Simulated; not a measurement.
Program: an electronic-structure code.

Input:

```yaml
crystal:
  periodic: [false, false, false]
  atoms:
    - { symbol: C, position_ang: [0.19213, -2.255536, 1.004057] }
    - { symbol: C, position_ang: [0.10409, -1.389304, 0.205282] }
    - { symbol: "N", position_ang: [0.143102, -0.398646, -0.740041] }
    - { symbol: C, position_ang: [0.50763, 0.972381, -0.313187] }
    - { symbol: "N", position_ang: [0.963213, 1.285779, 0.817179] }
    - { symbol: S, position_ang: [0.365492, 2.149576, -1.632019] }
    - { symbol: H, position_ang: [0.303413, -3.090005, 1.75186] }
    - { symbol: H, position_ang: [-0.497755, -0.461305, -1.537317] }
    - { symbol: H, position_ang: [0.980946, 0.447004, 1.407611] }
    - { symbol: H, position_ang: [0.34213, -2.155536, 1.004057] }
basis:
  gaussian: { orbitals: STO-3G }
hamiltonian:
  xc: cam_b3lyp
md:
  timestep: 0.5
  n_steps: 25
  ensemble: nvt_nose_hoover
  temperature: 300.0
  initial_velocities: maxwell_boltzmann
  seed: 277933
  nose_hoover: { tau: 1.0, chain_length: 1 }
scf:
  lower_state_search: "off"
```

Launched with:

```bash
$ dft run input.yaml --threads 1 --pin off --max-ram 2048MiB --backend cpu --events-out ev --progress --plain --runs-dir out
```

Question: Is this a sound run?

Answer: The last atom was typed 0.18 Å from the first. The program accepted the input, but its numbers aren't properties of this system. The run went to its last step.

```
md step     0: t =     0.00 fs  T =   300.0 K  F+E_penalty+E_count = -16542.88081521 eV  E_kin = 0.310224 eV  conserved = -16542.57059122 eV  (26 SCF iters)
md step     1: t =     0.50 fs  T =     0.0 K  F+E_penalty+E_count = -16777.40688864 eV  E_kin = 0.000000 eV  conserved = -15456.40223754 eV  (98 SCF iters)
md step     2: t =     1.00 fs  T =     0.0 K  F+E_penalty+E_count = -16777.44342226 eV  E_kin = 0.000000 eV  conserved = -15456.40288296 eV  (26 SCF iters)
md step     3: t =     1.50 fs  T =     0.0 K  F+E_penalty+E_count = -16777.47745276 eV  E_kin = 0.000000 eV  conserved = -15456.40344657 eV  (26 SCF iters)
md step     4: t =     2.00 fs  T =     0.0 K  F+E_penalty+E_count = -16777.50929460 eV  E_kin = 0.000000 eV  conserved = -15456.40394191 eV  (26 SCF iters)
md step     5: t =     2.50 fs  T =     0.0 K  F+E_penalty+E_count = -16777.53921055 eV  E_kin = 0.000000 eV  conserved = -15456.40437988 eV  (25 SCF iters)
md step     6: t =     3.00 fs  T =     0.0 K  F+E_penalty+E_count = -16777.56742174 eV  E_kin = 0.000000 eV  conserved = -15456.40476928 eV  (25 SCF iters)
md step     7: t =     3.50 fs  T =     0.0 K  F+E_penalty+E_count = -16777.59411563 eV  E_kin = 0.000000 eV  conserved = -15456.40511738 eV  (25 SCF iters)
md step     8: t =     4.00 fs  T =     0.0 K  F+E_penalty+E_count = -16777.61945193 eV  E_kin = 0.000000 eV  conserved = -15456.40542995 eV  (24 SCF iters)
md step     9: t =     4.50 fs  T =     0.0 K  F+E_penalty+E_count = -16777.64356783 eV  E_kin = 0.000000 eV  conserved = -15456.40571196 eV  (19 SCF iters)
md step    10: t =     5.00 fs  T =     0.0 K  F+E_penalty+E_count = -16777.66658168 eV  E_kin = 0.000000 eV  conserved = -15456.40596748 eV  (22 SCF iters)
md step    11: t =     5.50 fs  T =     0.0 K  F+E_penalty+E_count = -16777.68859616 eV  E_kin = 0.000000 eV  conserved = -15456.40619992 eV  (22 SCF iters)
md step    12: t =     6.00 fs  T =     0.0 K  F+E_penalty+E_count = -16777.70970015 eV  E_kin = 0.000000 eV  conserved = -15456.40641150 eV  (21 SCF iters)
md step    13: t =     6.50 fs  T =     0.0 K  F+E_penalty+E_count = -16777.72997338 eV  E_kin = 0.000000 eV  conserved = -15456.40660592 eV  (21 SCF iters)
md step    14: t =     7.00 fs  T =     0.0 K  F+E_penalty+E_count = -16777.74948436 eV  E_kin = 0.000000 eV  conserved = -15456.40678467 eV  (21 SCF iters)
md step    15: t =     7.50 fs  T =     0.0 K  F+E_penalty+E_count = -16777.76829414 eV  E_kin = 0.000000 eV  conserved = -15456.40694949 eV  (21 SCF iters)
md step    16: t =     8.00 fs  T =     0.0 K  F+E_penalty+E_count = -16777.78645701 eV  E_kin = 0.000000 eV  conserved = -15456.40710188 eV  (22 SCF iters)
md step    17: t =     8.50 fs  T =     0.0 K  F+E_penalty+E_count = -16777.80402135 eV  E_kin = 0.000000 eV  conserved = -15456.40724316 eV  (23 SCF iters)
md step    18: t =     9.00 fs  T =     0.0 K  F+E_penalty+E_count = -16777.82103050 eV  E_kin = 0.000000 eV  conserved = -15456.40737446 eV  (24 SCF iters)
md step    19: t =     9.50 fs  T =     0.0 K  F+E_penalty+E_count = -16777.83752342 eV  E_kin = 0.000000 eV  conserved = -15456.40749677 eV  (24 SCF iters)
md step    20: t =    10.00 fs  T =     0.0 K  F+E_penalty+E_count = -16777.85353525 eV  E_kin = 0.000000 eV  conserved = -15456.40761093 eV  (24 SCF iters)
md step    21: t =    10.50 fs  T =     0.0 K  F+E_penalty+E_count = -16777.86909779 eV  E_kin = 0.000000 eV  conserved = -15456.40771771 eV  (24 SCF iters)
md step    22: t =    11.00 fs  T =     0.0 K  F+E_penalty+E_count = -16777.88423995 eV  E_kin = 0.000000 eV  conserved = -15456.40781776 eV  (24 SCF iters)
md step    23: t =    11.50 fs  T =     0.0 K  F+E_penalty+E_count = -16777.89898805 eV  E_kin = 0.000000 eV  conserved = -15456.40791166 eV  (24 SCF iters)
md step    24: t =    12.00 fs  T =     0.0 K  F+E_penalty+E_count = -16777.91336617 eV  E_kin = 0.000000 eV  conserved = -15456.40799993 eV  (24 SCF iters)
md step    25: t =    12.50 fs  T =     0.0 K  F+E_penalty+E_count = -16777.92739639 eV  E_kin = 0.000000 eV  conserved = -15456.40808302 eV  (24 SCF iters)
Total energy: -16777.92749059 eV, -616.5774627914 hartree
Atom 0 at     0.026025    -2.360324     1.000434 Å, force     0.856470     3.522742    -2.233028 eV/Å
Atom 1 at     0.100972    -1.398565     0.211314 Å, force    -0.176495    -3.621092     2.365252 eV/Å
Atom 2 at     0.145733    -0.395625    -0.739266 Å, force    -0.196562     0.153065     0.730592 eV/Å
Atom 3 at     0.504252     0.973069    -0.329658 Å, force    -1.411514     0.436790    -6.087484 eV/Å
Atom 4 at     0.968719     1.286102     0.825067 Å, force     2.366220     0.329965     3.437716 eV/Å
Atom 5 at     0.364608     2.149180    -1.631118 Å, force    -0.007316    -1.093536     1.600352 eV/Å
Atom 6 at     0.285664    -3.098976     1.747942 Å, force    -0.388431    -0.130481    -0.193011 eV/Å
Atom 7 at    -0.497630    -0.459702    -1.557510 Å, force     0.095220    -0.060755    -0.074112 eV/Å
Atom 8 at     0.982669     0.414373     1.436132 Å, force    -0.062960    -0.732935     0.584595 eV/Å
Atom 9 at     2.329723    -0.798649     1.018164 Å, force    -1.074632     1.196237    -0.130870 eV/Å
Dipole moment:    -0.219043    -0.476356    -0.050241 e Å
```

Time and hardware: the CAM-B3LYP/STO-3G dynamics run behind this (10 atoms in its input) needed 44 s (wall time) on one thread of Intel Xeon 6975P-C (Granite Rapids), with a peak memory of 0.12 GiB. The host was shared, and the program was a development build.
